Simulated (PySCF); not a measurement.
**Vertical excitation energies**

Species: C₃H₄O₂.
InChI=1S/C3H4O2/c1-2-5-3-4/h2-3H,1H2

Theory: TDDFT B3LYP/def2-SVPD, vertical, gas phase, core orbitals frozen in the response in PySCF 2.14.0, density-fitted response routines. Geometry: PBE0-D3(BJ)/def2-SVP, one conformer, isolated molecule. Torsions of this conformer, `[CH2:1]=[CH:2][O:3][CH:4]=[O:5]`: C1–C2–O3–C4 -179°, C2–O3–C4–O5 -1°.

```csv
state,E (eV),E (kJ/mol),λ (nm),f,symmetry,"main configurations (H = HOMO, L = LUMO)"
S1,5.65,545,219.5,0.0015,–,H-1→L (93%)
S2,5.92,571,209.3,0.286,A′,H→L (93%)
S3,7.14,688,173.8,0.039,A″,"H→L+2 (90%), H→L+3 (10%)"
S4,7.38,712,168.0,0.182,A′,"H→L+1 (83%), H-3→L (9%)"
S5,7.56,729,164.0,0.0036,A″,"H→L+3 (60%), H-1→L+1 (26%)"
S6,7.57,730,163.8,0.0041,A″,"H-1→L+1 (66%), H→L+3 (25%)"
S7,7.82,755,158.5,0.0004,–,"H-2→L (78%), H→L+4 (16%)"
S8,7.85,757,157.9,0.0002,–,"H→L+4 (79%), H-2→L (16%)"
S9,8.23,794,150.6,0.027,A′,"H-1→L+2 (83%), H-1→L+3 (11%)"
S10,8.63,833,143.7,0.0052,A″,H→L+5 (93%)
```

Triplets, Tamm–Dancoff:

| state | E (eV) | λ (nm) | main configurations (H = HOMO, L = LUMO) |
| --- | --- | --- | --- |
| T1 | 4.11 | 301.4 | H→L (79%), H→L+1 (18%) |
| T2 | 5.14 | 241.3 | H-1→L (89%), H-1→L+1 (10%) |
| T3 | 5.57 | 222.6 | H→L+1 (68%), H→L (16%), H-3→L (14%) |
| T4 | 6.88 | 180.3 | H-3→L (67%), H→L+1 (12%), H-3→L+1 (9%) |

The lowest singlet comes at 220 nm (545 kJ/mol) in the ultraviolet; it is very weak; its leading configuration is HOMO-1→LUMO (93%). The strongest level in the table is S2 at 5.92 eV (209 nm, f = 0.286). S5/S6 lie within about 0.01 eV of each other. S1 has the pattern of n→π* at C=O. Of the 10 states listed, 4 reach f = 0.01 and 2 stay under 0.0005. Weighted by f, the mean energy of these states is 6.66 eV. The oscillator strengths of these states sum to 0.550; summed over the whole spectrum of an exact calculation they would give the number of electrons, 38 (Thomas–Reiche–Kuhn). The vertical ionisation energy (ΔSCF) is 9.94 eV, 1.31 eV above S10. Symmetry labels in Cs follow from the direction of the transition dipole and are given only for states with f of 0.002 or more. Only the lowest 10 singlets were computed, as vertical energies without vibronic structure.

The run took 32 s wall on an Arm Neoverse V1 with one thread, no GPU, shared host.
